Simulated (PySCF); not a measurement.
Gas-phase reaction: 4 F₂ + C₆H₆ → CH₃CHF₂ + 2 C₂HF₃

Energies from PySCF, thermal terms from the rigid-rotor harmonic-oscillator model, ideal gas at 1 bar. † marks an energy on the PBE0/def2-TZVP geometry and frequencies. All species are closed-shell singlets. B3LYP is the form with VWN-RPA correlation.

| level | ΔH°(298 K), kJ |
|---|---|
| B3LYP/def2-TZVP† | -1591 |
| PBE/def2-TZVP† | [?] |
| PBE0/def2-SVP† | -1669 |
| LDA/def2-TZVP† | -1694 |
| ωB97M-V/def2-TZVP† | [?] |

Question: What belongs in the gaps?

Answer: 
- PBE/def2-TZVP†, ΔH°(298 K), kJ: -1535
- ωB97M-V/def2-TZVP†, ΔH°(298 K), kJ: -1623
